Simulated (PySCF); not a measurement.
## Electric properties by functional and basis

Species: 1-chloro-3-methyl-1-butene, C₅H₉Cl.
Numbering: `[CH3:1][CH:2]([CH3:3])/[CH:4]=[CH:5]/[Cl:6]` (hydrogens: H7, H8, H9 on C1; H10 on C2; H11, H12, H13 on C3; H14 on C4; H15 on C5)

Geometry (PBE0-D3(BJ)/def2-SVP, Å), atoms numbered from 1 in this order:
```
atom  x, y, z in Å
C1    -0.2122    1.2169   -0.9386
C2     0.1974    0.1941    0.1209
C3    -0.8997   -0.8479    0.3386
C4     1.4891   -0.4706   -0.2577
C5     2.6056   -0.3883    0.4635
Cl6    4.0883   -1.1578    0.0195
H7     0.5610    1.9883   -1.0701
H8    -0.3699    0.7291   -1.9147
H9    -1.1533    1.7161   -0.6598
H10    0.3580    0.7300    1.0732
H11   -0.6212   -1.5637    1.1261
H12   -1.0864   -1.4200   -0.5852
H13   -1.8466   -0.3667    0.6295
H14    1.4986   -1.0545   -1.1864
H15    2.6727    0.1745    1.3988
```

PySCF, dipoles from the SCF density, polarisabilities from static response with core orbitals frozen. Isolated species at its PBE0-D3(BJ)/def2-SVP geometry (one conformer only).

The anisotropy is √(½[(α1 − α2)² + (α2 − α3)² + (α3 − α1)²]).

| level | μ (D) | α (Å³) | anisotropy (Å³) |
| --- | --- | --- | --- |
| LDA/def2-SVPD | 2.011 | 12.32 | 6.10 |
| PBE/def2-SVPD | 2.000 | 12.17 | 6.09 |
| B3LYP/def2-SVPD | 2.049 | 11.84 | 5.79 |
| PBE0/def2-SVPD | 2.094 | 11.71 | 5.72 |
| BHandHLYP/def2-SVPD | 2.147 | 11.44 | 5.51 |
| CAM-B3LYP/def2-SVPD | 2.092 | 11.62 | 5.53 |
| wB97X-D/def2-SVPD | 2.137 | 11.60 | 5.51 |
| LC-wPBE/def2-SVPD | 2.158 | 11.29 | 5.29 |
| HF/def2-SVPD | 2.296 | 11.12 | 5.31 |
| PBE0/6-31G* | 2.068 | 9.50 | 6.05 |
| PBE0/6-31+G* | 2.092 | 10.82 | 5.81 |
| PBE0/def2-SVP | 1.832 | 9.74 | 5.56 |
| PBE0/aug-cc-pVDZ | 2.070 | 11.90 | 5.84 |
| PBE0/def2-TZVP | 1.964 | 11.19 | 5.92 |

The dipole runs from 1.83 D (PBE0/def2-SVP) to 2.30 D (HF/def2-SVPD). No reference polarisability is at hand; against PBE0 in the largest diffuse basis at hand (aug-cc-pVDZ) the other PBE0 rows deviate by 6-31G* -20%, 6-31+G* -9%, def2-SVP -18%, def2-SVPD -2%, def2-TZVP -6%. In one basis (def2-SVPD) the functionals order the polarisability from HF (lowest) to LDA (highest), a spread of 11%. With PBE0 the polarisability is 10.14 Å³ without diffuse functions (mean of 6-31G*, def2-SVP and def2-TZVP) and 11.47 Å³ with them (mean of 6-31+G*, def2-SVPD and aug-cc-pVDZ).

Time and hardware: 14 timed runs behind this (inputs of 15 atoms) took 13 to 87 s of wall time each (median 56 s), on one thread (processor not recorded). Of these: TDDFT PBE0/6-31G*, 13 s; TDDFT HF/def2-SVPD, 20 s; TDDFT PBE0/def2-TZVP, 41 s; TDDFT BHandHLYP/def2-SVPD, 62 s; TDDFT B3LYP/def2-SVPD, 64 s; TDDFT PBE/def2-SVPD, 87 s. This isn't a like-for-like benchmark.
